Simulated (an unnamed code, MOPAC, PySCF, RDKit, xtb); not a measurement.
Complex: H2O (SMILES O) (first 3 atoms) with C2H4 (SMILES C=C); geometry from B3LYP-D3(BJ)/def2-TZVP.
(charge 0, multiplicity 1):
| atom | x (Å) | y (Å) | z (Å) |
|---|---|---|---|
| O | 0.1368 | 0.0734 | -0.5066 |
| H | -0.6768 | 0.5221 | -0.7576 |
| H | 0.1165 | 0.0402 | 0.4589 |
| C | -0.3149 | -0.5844 | 2.8146 |
| C | 0.3134 | 0.5830 | 2.8648 |
| H | -1.3944 | -0.6533 | 2.8764 |
| H | 0.2248 | -1.5182 | 2.7135 |
| H | 1.3930 | 0.6522 | 2.8070 |
| H | -0.2267 | 1.5163 | 2.9696 |

| level | interaction energy (kcal/mol) | minus MP2/CBS(aug-cc-pVTZ, aug-cc-pVQZ) + ΔCCSD(T)/aug-cc-pVDZ | cost |
|---|---|---|---|
| MMFF94 | -0.66 | 1.79 | - |
| GFN-FF | -2.67 | -0.22 | - |
| AM1 | -0.94 | 1.51 | - |
| PM3 | -1.68 | 0.76 | - |
| PM6 | -1.28 | 1.16 | - |
| GFN1-xTB | -1.95 | 0.49 | - |
| GFN2-xTB | -1.61 | 0.83 | - |
| HF/STO-3G (no counterpoise) | -0.47 | 1.98 | - |
| HF/6-31G* | -0.90 | 1.55 | - |
| HF/6-31G* (no counterpoise) | -1.88 | 0.57 | - |
| HF/aug-cc-pVTZ | -0.68 | 1.76 | - |
| HF/aug-cc-pVQZ | -0.68 | 1.77 | - |
| PBE/def2-TZVPPD | -2.37 | 0.08 | ×1 |
| PBE-D4/def2-TZVPPD | -3.02 | -0.58 | ×1 |
| BP86/6-31G* (no counterpoise) | -2.60 | -0.16 | - |
| revPBE/def2-TZVPPD | -1.07 | 1.38 | ×1 |
| revPBE-D4/def2-TZVPPD | -2.48 | -0.03 | ×1 |
| r2SCAN-D4/def2-TZVPPD | -2.88 | -0.43 | ×2 |
| B97M-V/def2-TZVPPD | -2.52 | -0.08 | ×3 |
| B3LYP/3-21G (no counterpoise) | -3.45 | -1.01 | - |
| B3LYP/6-31G* | -1.86 | 0.59 | - |
| B3LYP/6-311+G** (no counterpoise) | -1.88 | 0.56 | - |
| B3LYP/def2-TZVPPD | -1.59 | 0.85 | ×1 |
| B3LYP-D3(BJ)/def2-TZVPPD | -2.78 | -0.34 | ×1 |
| PBE0/def2-TZVPPD | -2.29 | 0.15 | ×1 |
| BHLYP/def2-TZVPPD | -1.90 | 0.54 | ×1 |
| BHLYP-D4/def2-TZVPPD | -2.63 | -0.18 | ×1 |
| M06-2X/def2-TZVPPD | -2.62 | -0.17 | - |
| CAM-B3LYP/def2-TZVPPD | -2.09 | 0.35 | ×2 |
| CAM-B3LYP-D4/def2-TZVPPD | -2.71 | -0.26 | ×2 |
| wB97X-V/def2-TZVPPD | -2.58 | -0.14 | ×3 |
| B2PLYP/def2-TZVPPD | -1.92 | 0.52 | ×3 |
| B2PLYP-D3(BJ)/def2-TZVPPD | -2.49 | -0.04 | ×3 |
| B2PLYP-D4/def2-TZVPPD | -2.41 | 0.04 | ×3 |
| MP2/6-31G* | -1.52 | 0.92 | - |
| MP2/aug-cc-pVTZ | -2.49 | -0.04 | ×1 |
| MP2/CBS(aug-cc-pVTZ, aug-cc-pVQZ) | -2.65 | -0.21 | ×5 |
| SCS-MP2/aug-cc-pVDZ | -1.60 | 0.85 | - |
| CCSD(T)/aug-cc-pVDZ | -1.87 | 0.57 | ×6 |
| MP2/CBS(aug-cc-pVTZ, aug-cc-pVQZ) + ΔCCSD(T)/aug-cc-pVDZ | -2.44 | 0.00 | ×10 |

 The comparison column counts from a level with limits of its own.

The rows run from -3.45 (B3LYP/3-21G (no counterpoise)) to -0.47 kcal/mol (HF/STO-3G (no counterpoise)). The dispersion term adds -0.66 in PBE-D4, -1.41 in revPBE-D4, -1.19 in B3LYP-D3(BJ). The 10 functionals in def2-TZVPPD without D3 or D4 span 1.55, from M06-2X to revPBE.

Monomers are frozen at their geometry in the pair; levels with a basis set take the counterpoise correction. Rows marked so take none.

Correlated levels freeze the cores. CBS: X⁻³ extrapolation of the correlation energy, Hartree–Fock from the larger set. Rows in 3-21G, 6-311+G**, 6-31G*, STO-3G carry no dispersion term and start afresh at each structure (6-31G* with six Cartesian d functions). MP2/6-31G* freezes PySCF's default core. The state that AM1, PM3, PM6 reach isn't checked.

The values were computed with the unnamed code (Gaussian basis) for Hartree–Fock, density functionals and correlated methods; MOPAC for AM1, PM3, PM6 (differences of heats of formation); PySCF for 3-21G rows, 6-311+G** rows, 6-31G* rows, M06-2X, STO-3G rows, the dispersion terms; RDKit for the force fields; xtb for the GFN methods.

Costs are rough ratios of core time to PBE/def2-TZVPPD (about 4 s over the structures, on one shared machine); a dash marks a level with no comparable run of its own.

The unnamed code is an electronic-structure program.
